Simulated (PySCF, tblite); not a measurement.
# C3H3N3: protonation, NMR shifts, part 2 of 3

tblite 0.8.0 and PySCF 2.14.0. Atoms count from 0. Earlier steps stand in the parts before.

## 11. Single point (C3H4N3+): wB97X-D3(BJ)/def2-TZVP

Geometry: PBE0-D3(BJ)/def2-SVP.

The job: settings as JSON, then the geometry in Å.

```
{"job": {"kind": "sp", "xc": "wB97X", "basis": "def2-TZVP", "d3": "d3bj", "grid": 2}, "charge": 1, "multiplicity": 1}
C      1.213166    -0.474190     0.219827
N      0.111827    -1.255754     0.182979
C     -1.106650    -0.684436     0.064996
N     -1.237302     0.612805    -0.011812
C     -0.112819     1.333042     0.032965
N      1.118292     0.826285     0.145525
H      2.188903    -0.965609     0.314344
H     -1.982469    -1.343664     0.035972
H     -0.207557     2.423669    -0.027838
H      0.200005    -2.273922     0.243810
```

What it wrote:

```text
coarse grid: 8928 points
cycle   1  E = -280.7999866576  dE =  1.829e+00  |g| = 6.699e-01  |ddm| = 2.491e+00
cycle   2  E = -280.8326670269  dE = -3.268e-02  |g| = 6.662e-01  |ddm| = 7.996e-01
cycle   3  E = -280.9187409290  dE = -8.607e-02  |g| = 9.410e-02  |ddm| = 3.660e-01
cycle   4  E = -280.9204487234  dE = -1.708e-03  |g| = 3.749e-02  |ddm| = 7.911e-02
cycle   5  E = -280.9207832465  dE = -3.345e-04  |g| = 1.027e-02  |ddm| = 3.455e-02
cycle   6  E = -280.9208071344  dE = -2.389e-05  |g| = 2.602e-03  |ddm| = 8.860e-03
cycle   7  E = -280.9208102122  dE = -3.078e-06  |g| = 1.088e-03  |ddm| = 4.337e-03
final grid: 88088 points
cycle   8  E = -280.8995003642  dE = -4.699e-05  |g| = 2.189e-03  |ddm| = 3.792e-02
cycle   9  E = -280.8995013385  dE = -9.743e-07  |g| = 1.241e-03  |ddm| = 3.270e-03
cycle  10  E = -280.8995016044  dE = -2.658e-07  |g| = 4.872e-04  |ddm| = 8.962e-04
cycle  11  E = -280.8995016637  dE = -5.931e-08  |g| = 1.815e-04  |ddm| = 3.859e-04
cycle  12  E = -280.8995016724  dE = -8.708e-09  |g| = 4.791e-05  |ddm| = 1.430e-04
converged SCF energy = -280.8995016724
```

Run time: 15 s. Hardware: 1 thread of Arm Neoverse N1, shared host; peak memory 0.69 GiB.

## 12. Single point (C₃H₃N₃): wB97X-D3(BJ)/def2-TZVP in toluene

Geometry: PBE0-D3(BJ)/def2-SVP.

The job: settings as JSON, then the geometry in Å.

```
{"job": {"kind": "sp", "xc": "wB97X", "basis": "def2-TZVP", "d3": "d3bj", "grid": 2, "solvent": "toluene"}, "charge": 0, "multiplicity": 1}
C      1.174586    -0.540681     0.071799
N      0.131067    -1.353806    -0.060156
C     -1.047398    -0.738843    -0.085074
N     -1.235253     0.573889     0.009202
C     -0.118078     1.282778     0.138625
N      1.113370     0.783298     0.176079
H      2.170093    -1.001231     0.096783
H     -1.940092    -1.367673    -0.192341
H     -0.221102     2.371966     0.221468
```

What it wrote:

```text
final grid: 82720 points
cycle   1  E = -280.5677791614  dE = -1.776e-04  |g| = 8.019e-03  |ddm| = 7.793e-02
cycle   2  E = -280.5677969576  dE = -1.780e-05  |g| = 5.979e-03  |ddm| = 2.475e-02
cycle   3  E = -280.5678049733  dE = -8.016e-06  |g| = 1.583e-03  |ddm| = 5.417e-03
cycle   4  E = -280.5678065671  dE = -1.594e-06  |g| = 3.408e-04  |ddm| = 7.513e-03
cycle   5  E = -280.5678066645  dE = -9.747e-08  |g| = 1.483e-04  |ddm| = 1.318e-03
cycle   6  E = -280.5678066769  dE = -1.240e-08  |g| = 4.006e-05  |ddm| = 3.468e-04
cycle   7  E = -280.5678066777  dE = -7.332e-10  |g| = 8.807e-06  |ddm| = 7.294e-05
converged SCF energy = -280.5678066777
```

It took 13 s on 1 thread of Arm Neoverse N1, shared host; peak memory 0.78 GiB.

## 13. Single point (C₃H₄N₃+): wB97X-D3(BJ)/def2-TZVP in toluene

Geometry: PBE0-D3(BJ)/def2-SVP.

The job: settings as JSON, then the geometry in Å.

```
{"job": {"kind": "sp", "xc": "wB97X", "basis": "def2-TZVP", "d3": "d3bj", "grid": 2, "solvent": "toluene"}, "charge": 1, "multiplicity": 1}
C      1.213166    -0.474190     0.219827
N      0.111827    -1.255754     0.182979
C     -1.106650    -0.684436     0.064996
N     -1.237302     0.612805    -0.011812
C     -0.112819     1.333042     0.032965
N      1.118292     0.826285     0.145525
H      2.188903    -0.965609     0.314344
H     -1.982469    -1.343664     0.035972
H     -0.207557     2.423669    -0.027838
H      0.200005    -2.273922     0.243810
```

What it wrote:

```text
final grid: 88088 points
cycle   1  E = -280.9606608615  dE = -5.692e-04  |g| = 2.490e-02  |ddm| = 1.150e-01
cycle   2  E = -280.9606564867  dE =  4.375e-06  |g| = 2.734e-02  |ddm| = 4.040e-02
cycle   3  E = -280.9608124961  dE = -1.560e-04  |g| = 1.670e-03  |ddm| = 1.415e-02
cycle   4  E = -280.9608140690  dE = -1.573e-06  |g| = 7.437e-04  |ddm| = 7.295e-03
cycle   5  E = -280.9608142471  dE = -1.780e-07  |g| = 2.909e-04  |ddm| = 1.928e-03
cycle   6  E = -280.9608142741  dE = -2.702e-08  |g| = 6.331e-05  |ddm| = 5.443e-04
cycle   7  E = -280.9608142765  dE = -2.422e-09  |g| = 1.302e-05  |ddm| = 2.008e-04
converged SCF energy = -280.9608142765
```

Run time: 15 s. Hardware: 1 thread of Arm Neoverse N1, shared host; peak memory 0.79 GiB.

## 14. Protonation: wB97X-D3(BJ)/def2-TZVP

This step combines the energies above: geometries from PBE0-D3(BJ)/def2-SVP, zero-point and thermal terms from PBE0-D3(BJ)/def2-SVP.

The job: settings as JSON, then the geometry in Å.

```
{"job": {"kind": "pa", "geom": {"xc": "PBE0", "basis": "def2-SVP", "d3": "d3bj", "grid": 1}, "hess": 1, "level": {"xc": "wB97X", "basis": "def2-TZVP", "d3": "d3bj", "solvents": ["toluene"]}}, "charge": 0, "multiplicity": 1}
C      1.174586    -0.540681     0.071799
N      0.131067    -1.353806    -0.060156
C     -1.047398    -0.738843    -0.085074
N     -1.235253     0.573889     0.009202
C     -0.118078     1.282778     0.138625
N      1.113370     0.783298     0.176079
H      2.170093    -1.001231     0.096783
H     -1.940092    -1.367673    -0.192341
H     -0.221102     2.371966     0.221468
```

Output (the driver's rows laid out field by field):

```text
protonation site by site, wB97X-D3(BJ)/def2-TZVP // PBE0-D3(BJ)/def2-SVP

row 1
  formula                 C3H4N3
  charge                  1
  multiplicity            1
  smiles                  c1nc[nH+]cn1
  kept                    yes
  pieces                  1
  point_group             C2v
  atom                    1
  element                 N
  electronic              882.39
  enthalpy                854.21
  free_energy             825.4
  solution                toluene 974.86
  share_gas               1.0
  share_solution          toluene 1.0
```

Wall time 7.8 min (1 thread of Arm Neoverse N1, shared host); peak memory 0.79 GiB.

Energy given off on adding a proton (kJ/mol, gas phase, 298 K for the thermal columns):

```
site       product  electronic  enthalpy  free energy
  N1  c1nc[nH+]cn1       882.4     854.2        825.4
```

Free energies in a continuum (kJ/mol, same sign; the bare proton is left unsolvated, so these are no solution acidities or basicities): toluene: N1 974.9.

## 15. NMR shifts: GIAO PBE0/pcSseg-1

The job: settings as JSON, then the geometry in Å.

```
{"job": {"kind": "nmr", "xc": "PBE0", "basis": "pcSseg-1", "pop": false}, "charge": 0, "multiplicity": 1}
C      1.174586    -0.540681     0.071799
N      0.131067    -1.353806    -0.060156
C     -1.047398    -0.738843    -0.085074
N     -1.235253     0.573889     0.009202
C     -0.118078     1.282778     0.138625
N      1.113370     0.783298     0.176079
H      2.170093    -1.001231     0.096783
H     -1.940092    -1.367673    -0.192341
H     -0.221102     2.371966     0.221468
```

Method: GIAO PBE0/pcSseg-1 NMR shielding, non-relativistic, gas phase.

What it wrote:

```text
coarse grid: 8304 points
cycle   1  E = -279.9364442614  dE =  1.165e+00  |g| = 4.451e-01  |ddm| = 2.863e+00
cycle   2  E = -279.8999728534  dE =  3.647e-02  |g| = 6.299e-01  |ddm| = 6.727e-01
cycle   3  E = -279.9799361324  dE = -7.996e-02  |g| = 3.775e-02  |ddm| = 3.630e-01
cycle   4  E = -279.9801891270  dE = -2.530e-04  |g| = 1.075e-02  |ddm| = 2.822e-02
cycle   5  E = -279.9802096713  dE = -2.054e-05  |g| = 2.878e-03  |ddm| = 8.605e-03
cycle   6  E = -279.9802116708  dE = -1.999e-06  |g| = 6.729e-04  |ddm| = 2.860e-03
final grid: 82720 points
cycle   7  E = -280.0103978264  dE = -2.681e-05  |g| = 4.874e-03  |ddm| = 1.881e-02
cycle   8  E = -280.0103977143  dE =  1.121e-07  |g| = 5.224e-03  |ddm| = 8.358e-03
cycle   9  E = -280.0104033962  dE = -5.682e-06  |g| = 9.373e-04  |ddm| = 3.984e-03
cycle  10  E = -280.0104035834  dE = -1.872e-07  |g| = 2.724e-04  |ddm| = 7.537e-04
cycle  11  E = -280.0104035956  dE = -1.220e-08  |g| = 1.383e-04  |ddm| = 2.381e-04
cycle  12  E = -280.0104035997  dE = -4.108e-09  |g| = 2.124e-05  |ddm| = 9.984e-05
cycle  13  E = -280.0104035998  dE = -1.010e-10  |g| = 3.699e-06  |ddm| = 1.515e-05
converged SCF energy = -280.0104035998

GIAO shielding tensors (ppm)
atom      isotropic    diamagn.    paramagn.     s11        s22        s33       span
  0 C       11.444     251.919    -240.475    -92.206     -0.318    126.855    219.062
  1 N      -57.334     331.412    -388.746   -270.067   -176.261    274.327    544.393
  2 C       11.444     251.927    -240.482    -92.208     -0.312    126.853    219.061
  3 N      -57.277     331.413    -388.690   -269.988   -176.198    274.355    544.343
  4 C       11.466     251.916    -240.450    -92.159     -0.302    126.858    219.017
  5 N      -57.275     331.420    -388.694   -269.985   -176.201    274.362    544.347
  6 H       21.997      28.734      -6.737     17.667     22.826     25.499      7.832
  7 H       21.997      28.749      -6.752     17.667     22.826     25.498      7.831
  8 H       21.998      28.732      -6.735     17.665     22.829     25.499      7.834
```

It took 10 s on 1 thread of Arm Neoverse N1, shared host; peak memory 0.55 GiB.

The references, computed at this level on geometries of the same kind, shield at (ppm): 1H TMS 31.27, 13C TMS 184.4, 15N NH3 265.7. Their shielding less the atom's gives the shift. The references are single molecules in the gas phase, so shifts against H2O, NH3, PH3, H3PO4 or CFCl3 are not on the usual liquid scales and can be off by tens of ppm. Atoms listed in one row are averaged.

```
     atoms                                              environment  σ (ppm)  δ (ppm)  δ scaled to CDCl3
C0, C2, C4                 aromatic CH between two ring heteroatoms     11.5    173.0              167.4
H6, H7, H8  hydrogen on an aromatic CH between two ring heteroatoms    22.00     9.27               9.00
N1, N3, N5                              pyridine-type ring nitrogen    -57.3    323.0                  –
```

The scaled column applies a straight-line fit of computed shieldings to shifts measured in CDCl3 (root-mean-square error 0.21 ppm for H, 2.0 ppm for C).

Ring of atoms C0, N1, C2, N3, C4, N5: NICS(0) -4.6, NICS(1) -10.4, NICS(1)zz -26.4 ppm (means of both faces).

## 16. NMR shifts (C₃H₄N₃+): GIAO PBE0/pcSseg-1

The job: settings as JSON, then the geometry in Å.

```
{"job": {"kind": "nmr", "xc": "PBE0", "basis": "pcSseg-1", "pop": false}, "charge": 1, "multiplicity": 1}
C      1.213166    -0.474190     0.219827
N      0.111827    -1.255754     0.182979
C     -1.106650    -0.684436     0.064996
N     -1.237302     0.612805    -0.011812
C     -0.112819     1.333042     0.032965
N      1.118292     0.826285     0.145525
H      2.188903    -0.965609     0.314344
H     -1.982469    -1.343664     0.035972
H     -0.207557     2.423669    -0.027838
H      0.200005    -2.273922     0.243810
```

With the program's defaults for keys left out, this is: GIAO PBE0/pcSseg-1 NMR shielding, non-relativistic, gas phase.

What it wrote:

```text
coarse grid: 8928 points
cycle   1  E = -280.2419919709  dE =  1.553e+00  |g| = 5.194e-01  |ddm| = 2.920e+00
cycle   2  E = -280.1494018829  dE =  9.259e-02  |g| = 8.471e-01  |ddm| = 1.008e+00
cycle   3  E = -280.3073789050  dE = -1.580e-01  |g| = 1.249e-01  |ddm| = 6.321e-01
cycle   4  E = -280.3102960040  dE = -2.917e-03  |g| = 5.006e-02  |ddm| = 1.134e-01
cycle   5  E = -280.3108843834  dE = -5.884e-04  |g| = 1.501e-02  |ddm| = 4.492e-02
cycle   6  E = -280.3109311301  dE = -4.675e-05  |g| = 2.110e-03  |ddm| = 9.943e-03
cycle   7  E = -280.3109322477  dE = -1.118e-06  |g| = 4.043e-04  |ddm| = 2.145e-03
final grid: 88088 points
cycle   8  E = -280.3399964034  dE = -3.037e-05  |g| = 5.366e-03  |ddm| = 1.943e-02
cycle   9  E = -280.3399960967  dE =  3.067e-07  |g| = 5.871e-03  |ddm| = 8.021e-03
cycle  10  E = -280.3400031062  dE = -7.010e-06  |g| = 8.917e-04  |ddm| = 3.850e-03
cycle  11  E = -280.3400032798  dE = -1.736e-07  |g| = 2.500e-04  |ddm| = 6.721e-04
cycle  12  E = -280.3400032907  dE = -1.086e-08  |g| = 9.276e-05  |ddm| = 1.758e-04
cycle  13  E = -280.3400032923  dE = -1.594e-09  |g| = 3.749e-05  |ddm| = 8.079e-05
cycle  14  E = -280.3400032926  dE = -3.255e-10  |g| = 4.349e-06  |ddm| = 2.748e-05
converged SCF energy = -280.3400032926

GIAO shielding tensors (ppm)
atom      isotropic    diamagn.    paramagn.     s11        s22        s33       span
  0 C       21.370     251.518    -230.148    -65.615     -8.006    137.731    203.346
  1 N       54.978     332.765    -277.787   -120.308     70.265    214.976    335.284
  2 C       21.366     251.559    -230.193    -65.627     -8.008    137.733    203.359
  3 N      -70.197     326.847    -397.044   -332.164   -164.581    286.154    618.318
  4 C       -0.670     252.051    -252.721    -94.186    -41.653    133.829    228.015
  5 N      -70.187     326.832    -397.018   -332.168   -164.542    286.150    618.318
  6 H       21.692      26.577      -4.886     17.208     22.274     25.594      8.386
  7 H       21.692      26.620      -4.928     17.207     22.275     25.594      8.386
  8 H       20.747      26.607      -5.860     16.950     21.057     24.233      7.283
  9 H       20.901      29.037      -8.136     16.800     22.853     23.048      6.248
```

It took 12 s on 1 thread of Arm Neoverse N1, shared host; peak memory 0.57 GiB.

Shifts follow as δ = σ(reference) − σ, with reference shieldings (ppm) from runs at the same level and on the same kind of geometry: 1H TMS 31.27, 13C TMS 184.4, 15N NH3 265.7. The references are single molecules in the gas phase, so shifts against H2O, NH3, PH3, H3PO4 or CFCl3 are not on the usual liquid scales and can be off by tens of ppm. Atoms listed in one row are averaged.

```
 atoms                           environment  σ (ppm)  δ (ppm)
    C4               carbon bonded to 2 N, H     -0.7    185.1
C0, C2               carbon bonded to 2 N, H     21.4    163.0
    H8    hydrogen on a carbon bonded to 2 N    20.75    10.52
    H9  hydrogen on a nitrogen bonded to 2 C    20.90    10.37
H6, H7    hydrogen on a carbon bonded to 2 N    21.69     9.58
N3, N5                nitrogen bonded to 2 C    -70.2    335.9
    N1             nitrogen bonded to 2 C, H     55.0    210.7
```

Ring of atoms C0, N1, C2, N3, C4, N5: NICS(0) -4.9, NICS(1) -9.5, NICS(1)zz -23.8 ppm (means of both faces).

## 17. Spectra of the species

The job: settings as JSON, then the geometry in Å.

```
{"job": {"kind": "pa", "geom": {"xc": "PBE0", "basis": "def2-SVP", "d3": "d3bj", "grid": 1}, "hess": 1, "level": {"xc": "wB97X", "basis": "def2-TZVP", "d3": "d3bj", "solvents": ["toluene"]}, "spectra": true}, "charge": 0, "multiplicity": 1}
C      1.174586    -0.540681     0.071799
N      0.131067    -1.353806    -0.060156
C     -1.047398    -0.738843    -0.085074
N     -1.235253     0.573889     0.009202
C     -0.118078     1.282778     0.138625
N      1.113370     0.783298     0.176079
H      2.170093    -1.001231     0.096783
H     -1.940092    -1.367673    -0.192341
H     -0.221102     2.371966     0.221468
```

What it wrote:

```text
nmr c1ncncn1 +0: GIAO PBE0/pcSseg-1 NMR shielding, non-relativistic, gas phase
nmr c1nc[nH+]cn1 +1: GIAO PBE0/pcSseg-1 NMR shielding, non-relativistic, gas phase
```

Run time: 22 s. Hardware: 1 thread of Arm Neoverse N1, shared host; peak memory 0.57 GiB.

This step only lists the spectra that were run on the species above.

## 18. Single point (C3H3N3): wB97X-D3(BJ)/6-311++G(2d,2p)

Geometry: PBE0-D3(BJ)/def2-SVP.

The job: settings as JSON, then the geometry in Å.

```
{"job": {"kind": "sp", "xc": "wB97X", "basis": "6-311++G(2d,2p)", "d3": "d3bj", "grid": 2, "scf": {"level_shift": 0.3, "max_cycle": 100}}, "charge": 0, "multiplicity": 1}
C      1.174586    -0.540681     0.071799
N      0.131067    -1.353806    -0.060156
C     -1.047398    -0.738843    -0.085074
N     -1.235253     0.573889     0.009202
C     -0.118078     1.282778     0.138625
N      1.113370     0.783298     0.176079
H      2.170093    -1.001231     0.096783
H     -1.940092    -1.367673    -0.192341
H     -0.221102     2.371966     0.221468
```

What it wrote:

```text
final grid: 82720 points
cycle   1  E = -280.3857058418  dE =  1.470e+00  |g| = 7.815e-01  |ddm| = 2.587e+00
cycle   2  E = -280.5081343125  dE = -1.224e-01  |g| = 4.277e-01  |ddm| = 6.985e-01
cycle   3  E = -280.5383687041  dE = -3.023e-02  |g| = 9.624e-02  |ddm| = 3.172e-01
cycle   4  E = -280.5409607608  dE = -2.592e-03  |g| = 3.085e-02  |ddm| = 1.146e-01
cycle   5  E = -280.5414062945  dE = -4.455e-04  |g| = 1.031e-02  |ddm| = 4.224e-02
cycle   6  E = -280.5415086619  dE = -1.024e-04  |g| = 5.216e-03  |ddm| = 1.884e-02
cycle   7  E = -280.5415394487  dE = -3.079e-05  |g| = 2.181e-03  |ddm| = 1.371e-02
cycle   8  E = -280.5415460044  dE = -6.556e-06  |g| = 1.099e-03  |ddm| = 8.041e-03
cycle   9  E = -280.5415473191  dE = -1.315e-06  |g| = 5.592e-04  |ddm| = 4.047e-03
cycle  10  E = -280.5415475724  dE = -2.533e-07  |g| = 2.516e-04  |ddm| = 1.813e-03
cycle  11  E = -280.5415476156  dE = -4.319e-08  |g| = 1.083e-04  |ddm| = 6.556e-04
cycle  12  E = -280.5415476228  dE = -7.188e-09  |g| = 4.275e-05  |ddm| = 2.296e-04
level shift removed, Fock matrix diagonalised once more
converged SCF energy = -280.5415476228
```

It took 18 s on 1 thread of Arm Neoverse N1, shared host; peak memory 0.72 GiB.

## 19. Single point (C3H4N3+): wB97X-D3(BJ)/6-311++G(2d,2p)

Geometry: PBE0-D3(BJ)/def2-SVP.

The job: settings as JSON, then the geometry in Å.

```
{"job": {"kind": "sp", "xc": "wB97X", "basis": "6-311++G(2d,2p)", "d3": "d3bj", "grid": 2, "scf": {"level_shift": 0.3, "max_cycle": 100}}, "charge": 1, "multiplicity": 1}
C      1.213166    -0.474190     0.219827
N      0.111827    -1.255754     0.182979
C     -1.106650    -0.684436     0.064996
N     -1.237302     0.612805    -0.011812
C     -0.112819     1.333042     0.032965
N      1.118292     0.826285     0.145525
H      2.188903    -0.965609     0.314344
H     -1.982469    -1.343664     0.035972
H     -0.207557     2.423669    -0.027838
H      0.200005    -2.273922     0.243810
```

What it wrote:

```text
final grid: 88088 points
cycle   1  E = -280.6732559962  dE =  1.920e+00  |g| = 8.603e-01  |ddm| = 2.621e+00
cycle   2  E = -280.8354403175  dE = -1.622e-01  |g| = 4.654e-01  |ddm| = 8.089e-01
cycle   3  E = -280.8735743684  dE = -3.813e-02  |g| = 9.440e-02  |ddm| = 3.472e-01
cycle   4  E = -280.8759229909  dE = -2.349e-03  |g| = 3.403e-02  |ddm| = 1.304e-01
cycle   5  E = -280.8763664209  dE = -4.434e-04  |g| = 1.119e-02  |ddm| = 4.478e-02
cycle   6  E = -280.8764462792  dE = -7.986e-05  |g| = 4.918e-03  |ddm| = 1.960e-02
cycle   7  E = -280.8764684320  dE = -2.215e-05  |g| = 2.698e-03  |ddm| = 1.007e-02
cycle   8  E = -280.8764754366  dE = -7.005e-06  |g| = 1.127e-03  |ddm| = 6.656e-03
cycle   9  E = -280.8764771074  dE = -1.671e-06  |g| = 5.301e-04  |ddm| = 3.295e-03
cycle  10  E = -280.8764774565  dE = -3.491e-07  |g| = 2.449e-04  |ddm| = 1.388e-03
cycle  11  E = -280.8764775270  dE = -7.045e-08  |g| = 1.169e-04  |ddm| = 6.166e-04
cycle  12  E = -280.8764775393  dE = -1.233e-08  |g| = 5.191e-05  |ddm| = 2.266e-04
cycle  13  E = -280.8764775413  dE = -2.041e-09  |g| = 2.121e-05  |ddm| = 7.776e-05
level shift removed, Fock matrix diagonalised once more
converged SCF energy = -280.8764775413
```

Run time: 22 s. Hardware: 1 thread of Arm Neoverse N1, shared host; peak memory 0.77 GiB.

## 20. Single point (C3H3N3): wB97X-D3(BJ)/6-311++G(2d,2p) in 1,4-dioxane

Geometry: PBE0-D3(BJ)/def2-SVP.

The job: settings as JSON, then the geometry in Å.

```
{"job": {"kind": "sp", "xc": "wB97X", "basis": "6-311++G(2d,2p)", "d3": "d3bj", "grid": 2, "solvent": "1,4-dioxane", "scf": {"level_shift": 0.3, "max_cycle": 100}}, "charge": 0, "multiplicity": 1}
C      1.174586    -0.540681     0.071799
N      0.131067    -1.353806    -0.060156
C     -1.047398    -0.738843    -0.085074
N     -1.235253     0.573889     0.009202
C     -0.118078     1.282778     0.138625
N      1.113370     0.783298     0.176079
H      2.170093    -1.001231     0.096783
H     -1.940092    -1.367673    -0.192341
H     -0.221102     2.371966     0.221468
```

What it wrote:

```text
final grid: 82720 points
cycle   1  E = -280.3920378179  dE =  1.464e+00  |g| = 7.739e-01  |ddm| = 2.587e+00
cycle   2  E = -280.5133645971  dE = -1.213e-01  |g| = 4.202e-01  |ddm| = 6.670e-01
cycle   3  E = -280.5426151760  dE = -2.925e-02  |g| = 9.442e-02  |ddm| = 3.143e-01
cycle   4  E = -280.5451526771  dE = -2.538e-03  |g| = 3.062e-02  |ddm| = 1.166e-01
cycle   5  E = -280.5455926130  dE = -4.399e-04  |g| = 1.006e-02  |ddm| = 4.404e-02
cycle   6  E = -280.5456893696  dE = -9.676e-05  |g| = 4.956e-03  |ddm| = 2.025e-02
cycle   7  E = -280.5457167763  dE = -2.741e-05  |g| = 2.054e-03  |ddm| = 1.401e-02
cycle   8  E = -280.5457224864  dE = -5.710e-06  |g| = 1.015e-03  |ddm| = 8.011e-03
cycle   9  E = -280.5457236391  dE = -1.153e-06  |g| = 5.149e-04  |ddm| = 4.110e-03
cycle  10  E = -280.5457238648  dE = -2.257e-07  |g| = 2.325e-04  |ddm| = 1.896e-03
cycle  11  E = -280.5457239038  dE = -3.905e-08  |g| = 1.012e-04  |ddm| = 7.166e-04
cycle  12  E = -280.5457239103  dE = -6.521e-09  |g| = 3.999e-05  |ddm| = 2.619e-04
level shift removed, Fock matrix diagonalised once more
converged SCF energy = -280.5457239103
```

It took 18 s on 1 thread of Arm Neoverse N1, shared host; peak memory 0.72 GiB.

[end of part 2 of 3]
